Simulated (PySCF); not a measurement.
An unknown is described by computed data only.

Elements present: C, H, N and O. Monoisotopic mass: 87.0684 u.

* NMR, other nuclei: isotropic shieldings of nuclei other than C and H, by class: 129 (1 N), -82 (1 O) ppm [GIAO PBE0/pcSseg-1]
* Dipole: 3.82 D [PBE0/pcSseg-1]
* 1H NMR: chemical shifts (computed TMS as zero) by class: 4.32 (1 H), 3.56 (2 H), 1.86 (3 H), 1.04 (3 H) ppm [GIAO PBE0/pcSseg-1]
* Rotational structure: rotational constants A, B, C: 7.520, 2.072, 1.814 GHz [GFN2-xTB]
* 13C NMR: chemical shifts (computed TMS as zero) by class: 167.9 (1 C), 35.6 (1 C), 24.4 (1 C), 19.1 (1 C) ppm [GIAO PBE0/pcSseg-1]

The electronic properties come from PySCF, for the isolated species, density fitting. Levels stand in brackets. One conformer (not necessarily the lowest) at the GFN2-xTB geometry, without solvent, vibrations or thermal averaging. NMR values are class means; diastereotopic atoms form classes of their own.

Task: Which formula fits the mass and the elements?

Result: C4H9NO (calculated 87.0684). No other formula that holds each of these elements comes within 0.0003 u with a fitting electron parity and a possible valence count.

Task: Propose a structure and show how it fits.

Result: Numbering: `[CH3:1][CH2:2][NH:3][C:4]([CH3:5])=[O:6]`. Its formula, C4H9NO, gives 1 degree of unsaturation: 0 rings and 1 π bond in the structure found. 4 carbons fall into 4 classes; from least to most shielded: amide carbonyl carbon [C4] (167.9 ppm), sp3 carbon bound to nitrogen [C2] (35.6 ppm), methyl carbon next to a carbonyl [C5] (24.4 ppm), methyl carbon [C1] (19.1 ppm). Hydrogen classes from least to most shielded: 1 H on an amide nitrogen, N3 (4.32 ppm), 2 H on an sp3 carbon bound to nitrogen, C2 (3.56 ppm, a mean of values up to 1.8 ppm apart in this geometry), 3 H on a methyl carbon next to a carbonyl, C5 (1.86 ppm), 3 H on a methyl carbon, C1 (1.04 ppm). The other shieldings belong to: 129 ppm, amide nitrogen [N3]; -82 ppm, amide oxygen [O6]. The optimised geometry has point group C1 and is an asymmetric top. Structure: N-ethylacetamide (`CCNC(C)=O`). Computed isomers that give other values at the same levels: `CC(=O)N(C)C` (13C chemical shifts (computed TMS as zero) by class: 169.9 (1 C), 38.1 (1 C), 34.7 (1 C), 23.6 (1 C) ppm); `CC(C)C(N)=O` (13C chemical shifts (computed TMS as zero) by class: 177.4 (1 C), 38.0 (1 C), 21.9 (2 C) ppm). The assignments are read from this structure; whether some other isomer fits the data as well wasn't checked.

Conformer computed: `[CH3:1][CH2:2][NH:3][C:4]([CH3:5])=[O:6]`: C1–C2–N3–C4 -113°, C2–N3–C4–C5 177°.

Timing: 3 timed runs behind this (PBE0/pcSseg-1 NMR shielding; inputs of 15 atoms) needed 15 to 16 s of wall time each, on one thread of Intel Xeon at 2.3 GHz (where recorded). Some hosts were shared, so the times are rough.
